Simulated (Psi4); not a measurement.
# r2SCAN/def2-TZVP (sweep point 6) run of C2H2O (ethenone)

What is the vertical ionisation energy of C2H2O (ethenone) at r2SCAN/def2-TZVP (sweep point 6)? 

Program for the calculation: Psi4 1.11.

4 further runs of the same task are left out: 4 set aside as unsound or not needed.

## (1) The structure to begin with

C2H2O has 5 atoms, charge 0, and is taken as a singlet. SMILES: `C=C=O`. The coordinates come from a PBE0-D4/def2-TZVP relaxation.

Bond lengths: C1–C2 1.307 Å, C2–O3 1.156 Å, C1–H4 1.080 Å, C1–H5 1.080 Å. Angles: C1–C2–O3 180.0°, C2–C1–H4 119.5°, C2–C1–H5 119.5°, H4–C1–H5 121.1°.

## (2) A single-point energy at r2SCAN/def2-TZVP (sweep point 6)

File calc.dat:

```
memory 1600 mb

molecule {
  0 1
  C     -0.68370291     0.52723359    -0.51154886
  C      1.01157039    -0.81220429     0.68502572
  O      2.51144602    -1.99744051     1.74365030
  H     -2.27541923    -0.41063749    -1.37779932
  H     -0.46959694     2.55377588    -0.61756250
  units au
  symmetry c1
}

set {
  basis                def2-TZVP
  puream               true
  scf_type             pk
  dft_radial_points    99
  dft_spherical_points 590
}

e, wfn = energy("r2scan", return_wfn=True)
print_variables()
```

Command:

```sh
$ psi4 -n 1 calc.dat calc.out
```

calc.out:

```text
[...]
  Running in c1 symmetry.
[...]
  Nuclear repulsion =   58.789494032139807
[...]
  Multiplicity = 1
[...]
  Nalpha       = 11
  Nbeta        = 11
[...]
    Number of basis functions: 105
[...]
   @RKS iter   1:  -152.31694607084856   -2.48117e-01   7.30085e-03 DIIS/ADIIS
[...]
   @RKS iter   9:  -152.58212972533164   -1.30104e-08   1.50891e-07 DIIS
[...]
    Orbital Energies [Eh]
    ---------------------
    Doubly Occupied:
       1A    -19.019187     2A    -10.155285     3A    -10.042874
       4A     -1.087417     5A     -0.747544     6A     -0.510422
       7A     -0.460919     8A     -0.457204     9A     -0.423192
      10A     -0.382324    11A     -0.224253
[...]
  @RKS Final Energy:  -152.58212972533164
   => Energetics <=
    Nuclear Repulsion Energy =             58.7894940321398067
    One-Electron Energy =                -322.6669088485745647
    Two-Electron Energy =                 131.3491619809927897
    DFT Exchange-Correlation Energy =     -20.0538768898897040
    Empirical Dispersion Energy =           0.0000000000000000
    VV10 Nonlocal Energy =                  0.0000000000000000
    Total Energy =                       -152.5821297253316402
[...]
 Multipole Moments:
 ------------------------------------------------------------------------------------
     Multipole            Electronic (a.u.)      Nuclear  (a.u.)        Total (a.u.)
 ------------------------------------------------------------------------------------
 L = 1.  Multiply by 2.5417464519 to convert [e a0] to [Debye]
 Dipole X            :          1.9537482           -2.3341817           -0.3804335
 Dipole Y            :         -1.5437806            1.8444125            0.3006318
 Dipole Z            :          1.3789871           -1.6474784           -0.2684914
 Magnitude           :                                                    0.5542534
[...]
```

Run time: 27 s. Hardware: 1 thread of Intel Xeon Platinum 8488C (Sapphire Rapids), shared host; peak memory 0.66 GiB.

## (3) The doublet cation, same level

File calc.in:

```
memory 1.6 GB

molecule m {
  1 2
  C     -0.68370291     0.52723359    -0.51154886
  C      1.01157039    -0.81220429     0.68502572
  O      2.51144602    -1.99744051     1.74365030
  H     -2.27541923    -0.41063749    -1.37779932
  H     -0.46959694     2.55377588    -0.61756250
  units bohr
  symmetry c1
}

set {
  reference            uks
  puream               true
  scf_type             pk
  dft_radial_points    99
  dft_spherical_points 590
  maxiter              150
}

energy_value = energy("r2scan/def2-TZVP")
```

Command:

```sh
$ psi4 -i calc.in -o calc.out -n 1
```

calc.out:

```text
[...]
  Running in c1 symmetry.
[...]
  Nuclear repulsion =   58.789494032139807
[...]
  Multiplicity = 2
[...]
  Nalpha       = 11
  Nbeta        = 10
[...]
    Number of basis functions: 105
[...]
   @UKS iter   1:  -152.13536644671893   -6.65372e-02   4.43119e-03 ADIIS/DIIS
[...]
   @UKS iter  10:  -152.22876468472140   -4.83637e-08   4.17578e-07 DIIS
[...]
   @S^2 Observed:                7.613408625E-01
[...]
    Orbital Energies [Eh]
    ---------------------
    Alpha Occupied:
       1A    -19.359783     2A    -10.480110     3A    -10.401583
       4A     -1.405176     5A     -1.095313     6A     -0.817818
       7A     -0.766624     8A     -0.766610     9A     -0.746562
      10A     -0.684006    11A     -0.580037
    Alpha Virtual:
      12A     -0.361387    13A     -0.289077    14A     -0.186893
      15A     -0.105627    16A     -0.072599    17A     -0.050485
      18A     -0.006539    19A      0.013736    20A      0.035502
      21A      0.064561    22A      0.083857    23A      0.172417
      24A      0.193442    25A      0.218230    26A      0.248642
[...]
  @UKS Final Energy:  -152.22876468472140
   => Energetics <=
    Nuclear Repulsion Energy =             58.7894940321398067
    One-Electron Energy =                -315.7008252268279875
    Two-Electron Energy =                 124.4158969019711094
    DFT Exchange-Correlation Energy =     -19.7333303920043548
    Empirical Dispersion Energy =           0.0000000000000000
    VV10 Nonlocal Energy =                  0.0000000000000000
    Total Energy =                       -152.2287646847213978
[...]
 Multipole Moments:
 ------------------------------------------------------------------------------------
     Multipole            Electronic (a.u.)      Nuclear  (a.u.)        Total (a.u.)
 ------------------------------------------------------------------------------------
 L = 1.  Multiply by 2.5417464519 to convert [e a0] to [Debye]
 Dipole X            :          1.2968206           -2.3341817           -1.0373612
 Dipole Y            :         -1.0246788            1.8444125            0.8197337
 Dipole Z            :          0.9153047           -1.6474784           -0.7321738
 Magnitude           :                                                    1.5113437
[...]
```

Run time: 40 s. Hardware: 1 thread of Intel Xeon Platinum 8488C (Sapphire Rapids), shared host; peak memory 0.66 GiB.

## (4) Summary of results

Level: r2SCAN/def2-TZVP (sweep point 6).

| quantity | value |
| --- | --- |
| singlet C2H2O: total energy | -152.58213 Eh |
| singlet C2H2O: dipole moment | 1.41 D |
| singlet C2H2O: HOMO energy | -6.10 eV |
| singlet C2H2O: LUMO energy | -1.79 eV |
| singlet C2H2O: HOMO–LUMO gap | 4.32 eV |
| doublet cation: total energy | -152.22876 Eh |
| doublet cation: HOMO energy (highest over α and β) | -15.78 eV |
| doublet cation: LUMO energy (lowest over α and β) | -13.08 eV |
| doublet cation: ⟨S²⟩ | 0.761 |
| vertical ionisation energy (to the doublet cation) | 9.616 eV |

**Reading.** Removing an electron at fixed nuclei costs 9.62 eV (928 kJ/mol). The negative HOMO energy of the first species, 6.10 eV, lies 3.51 eV below that difference.
